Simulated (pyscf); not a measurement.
Elementary routes open to Cl–GaH–Cl (SMILES [Cl][GaH][Cl]) + H₂C=CH₂ (SMILES C=C) in the gas phase (singlet surface):
A. H₃C–CH₂–Ga(Cl)–Cl (SMILES C[CH2][Ga]([Cl])[Cl]) (Ga–H broken; C–Ga, C–H formed)
B. H₂C=CH–Ga(Cl)–Cl (SMILES C=[CH][Ga]([Cl])[Cl]) + H₂ (SMILES [H][H]) (Ga–H, C–H broken; C–Ga, H–H formed)

Optimised with ωB97X-D3(BJ)/def2-SVP in PySCF.

**Question.** Rank the routes by free-energy barrier at 298 K, lowest first, for ωB97M-D3(BJ)/def2-TZVP energies (ideal gas, 1 atm, RRHO with modes under 100 cm⁻¹ raised to 100, one conformer, R ln 2 for chiral ones without a mode under 150 cm⁻¹).

**Answer.** A (120.0 kJ/mol), B (223.8 kJ/mol)

Route A is the fastest of these, ahead of the next by 103.8 kJ/mol. The most stable products are those of A (ΔG = -78.1 kJ/mol), so kinetics and thermodynamics agree. At 1200 K A is still the fastest. A: On the reactant side the descent ends in a bound adduct (not fully relaxed), 54.5 kJ/mol under the separated species and 107.6 kJ/mol under the saddle at ωB97X-D3(BJ)/def2-TZVP. On the product side the descent ends in the product at a geometry not checked to be a minimum (probably eclipsed about C–C), 15.3 kJ/mol over the lowest minimum found and 192.8 kJ/mol under the saddle at ωB97X-D3(BJ)/def2-TZVP. B: On the reactant side the descent ends in a bound adduct (not fully relaxed), 54.4 kJ/mol under the separated species and 229.6 kJ/mol under the saddle at ωB97X-D3(BJ)/def2-TZVP. Only these routes are compared; each barrier is that of the saddle found, and lower ones may exist. Elements up to Kr have no core potential and no relativistic terms here.
